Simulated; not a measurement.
Born–Oppenheimer molecular dynamics of CH$_{2}$ClNS (6 atoms, charge 0, multiplicity 1). It goes on from the last frame of an earlier run, with new velocities.

The calculation used RKS PBE-D4/def2-SVP.

- ensemble: NVT, Langevin thermostat
- time step: 0.5 fs
- steps asked: 100
- set temperature: 300 K
- friction: 0.02 /fs
- seed: 385330

Frames 2.5 fs apart, positions in Å, forces in eV/Å.

Velocities at 20.0 fs (Å/ps):

```
N -0.21 -3.13 1.75
C 7.76 3.82 -5.34
S -6.40 1.35 -1.94
Cl -0.42 -2.38 1.90
H -7.08 -4.85 11.12
H 33.63 -5.51 13.41
```

```xyz
6
Properties=species:S:1:pos:R:3:forces:R:3 time_fs=20.0 energy_less_start_eV=-0.050 T=321
N 0.715 0.526 -0.605 1.64 1.18 0.02
C -0.125 -0.228 -0.123 -2.11 -0.97 0.43
S -0.474 -0.289 1.640 -0.37 -0.42 -0.51
Cl -1.317 -1.236 -1.201 0.73 0.35 1.04
H 0.803 0.580 -1.607 -0.04 -0.04 -0.87
H 0.094 0.926 1.886 0.15 -0.09 -0.11
6
Properties=species:S:1:pos:R:3:forces:R:3 time_fs=22.5 energy_less_start_eV=-0.023 T=303
N 0.721 0.523 -0.599 2.47 1.94 -1.07
C -0.114 -0.223 -0.135 -3.18 -1.85 1.44
S -0.491 -0.287 1.636 0.00 0.06 -0.57
Cl -1.318 -1.242 -1.195 0.78 0.42 0.98
H 0.783 0.568 -1.612 0.08 0.02 -0.54
H 0.179 0.897 1.920 -0.16 -0.58 -0.24
6
Properties=species:S:1:pos:R:3:forces:R:3 time_fs=25.0 energy_less_start_eV=-0.077 T=362
N 0.734 0.529 -0.598 1.75 1.33 -2.00
C -0.121 -0.221 -0.140 -2.44 -1.26 1.15
S -0.509 -0.286 1.633 0.27 0.28 -0.62
Cl -1.313 -1.248 -1.187 0.78 0.48 0.95
H 0.783 0.563 -1.647 0.02 -0.06 0.84
H 0.260 0.846 1.945 -0.38 -0.77 -0.32
6
Properties=species:S:1:pos:R:3:forces:R:3 time_fs=27.5 energy_less_start_eV=-0.177 T=463
N 0.748 0.540 -0.604 -0.01 -0.16 -0.65
C -0.143 -0.223 -0.143 -0.61 0.17 0.20
S -0.525 -0.281 1.629 0.04 -0.14 -0.81
Cl -1.307 -1.252 -1.179 0.73 0.51 0.91
H 0.805 0.556 -1.647 -0.03 -0.10 0.54
H 0.321 0.761 1.938 -0.13 -0.29 -0.19
6
Properties=species:S:1:pos:R:3:forces:R:3 time_fs=30.0 energy_less_start_eV=-0.148 T=495
N 0.764 0.556 -0.615 -1.88 -1.59 1.69
C -0.170 -0.225 -0.146 1.28 1.59 -0.72
S -0.540 -0.272 1.624 -0.41 -0.67 -1.03
Cl -1.301 -1.252 -1.171 0.65 0.51 0.84
H 0.819 0.556 -1.627 0.00 -0.15 -0.79
H 0.381 0.664 1.913 0.36 0.32 0.02
6
Properties=species:S:1:pos:R:3:forces:R:3 time_fs=32.5 energy_less_start_eV=-0.104 T=495
N 0.772 0.566 -0.623 -2.56 -2.07 1.24
C -0.191 -0.221 -0.154 2.17 2.12 -1.01
S -0.553 -0.260 1.617 -0.08 -0.39 -1.01
Cl -1.295 -1.254 -1.160 0.50 0.48 0.69
H 0.837 0.566 -1.655 -0.12 -0.25 0.11
H 0.479 0.577 1.898 0.08 0.10 -0.01
6
Properties=species:S:1:pos:R:3:forces:R:3 time_fs=35.0 energy_less_start_eV=-0.092 T=415
N 0.770 0.567 -0.626 -2.45 -1.82 0.12
C -0.202 -0.207 -0.170 2.09 1.86 -0.56
S -0.568 -0.249 1.610 0.81 0.16 -0.89
Cl -1.292 -1.255 -1.149 0.37 0.46 0.51
H 0.819 0.574 -1.684 -0.08 -0.27 0.99
H 0.577 0.507 1.899 -0.75 -0.40 -0.17
6
Properties=species:S:1:pos:R:3:forces:R:3 time_fs=37.5 energy_less_start_eV=-0.165 T=576
N 0.762 0.553 -0.629 -1.74 -1.00 0.48
C -0.208 -0.183 -0.190 1.16 0.85 0.52
S -0.578 -0.238 1.601 0.93 0.15 -0.95
Cl -1.291 -1.257 -1.135 0.25 0.47 0.29
H 0.776 0.556 -1.656 0.22 -0.16 -0.24
H 0.620 0.433 1.882 -0.82 -0.32 -0.10
6
Properties=species:S:1:pos:R:3:forces:R:3 time_fs=40.0 energy_less_start_eV=-0.168 T=445
N 0.750 0.531 -0.628 -0.04 0.46 -0.29
C -0.210 -0.154 -0.205 -0.71 -0.85 1.74
S -0.588 -0.228 1.589 0.30 -0.16 -1.04
Cl -1.292 -1.261 -1.123 0.16 0.50 0.12
H 0.747 0.525 -1.646 0.44 -0.06 -0.70
H 0.621 0.351 1.851 -0.16 0.10 0.16
6
Properties=species:S:1:pos:R:3:forces:R:3 time_fs=42.5 energy_less_start_eV=-0.101 T=365
N 0.741 0.510 -0.629 1.74 1.70 -2.32
C -0.210 -0.131 -0.202 -2.40 -2.22 2.23
S -0.594 -0.219 1.577 -0.21 -0.31 -0.90
Cl -1.291 -1.264 -1.113 0.08 0.51 0.07
H 0.751 0.483 -1.677 0.43 -0.03 0.57
H 0.632 0.266 1.833 0.36 0.35 0.35
6
Properties=species:S:1:pos:R:3:forces:R:3 time_fs=45.0 energy_less_start_eV=-0.104 T=336
N 0.737 0.497 -0.638 2.08 1.83 -2.06
C -0.213 -0.122 -0.188 -2.50 -2.37 1.76
S -0.599 -0.210 1.566 -0.02 -0.17 -0.48
Cl -1.288 -1.268 -1.102 -0.01 0.47 0.05
H 0.779 0.436 -1.676 0.31 -0.03 0.38
H 0.670 0.179 1.826 0.14 0.27 0.35
6
Properties=species:S:1:pos:R:3:forces:R:3 time_fs=47.5 energy_less_start_eV=-0.135 T=407
N 0.740 0.489 -0.655 0.69 1.04 0.34
C -0.225 -0.124 -0.165 -0.81 -1.38 0.12
S -0.601 -0.201 1.556 0.74 0.03 0.26
Cl -1.287 -1.271 -1.095 -0.10 0.42 0.10
H 0.819 0.394 -1.654 0.21 -0.20 -0.96
H 0.729 0.100 1.836 -0.73 0.09 0.14
```

Of the whole run (50 fs, mean temperature of the second half 431 K): The mean temperature of the second half is 44 % above the set value. A run of 0.05 ps of so small a system gives no equilibrium averages.

Run time: 97 s on 1 thread of Arm Neoverse V2, with other jobs on the host, peak memory 0.1 GiB.
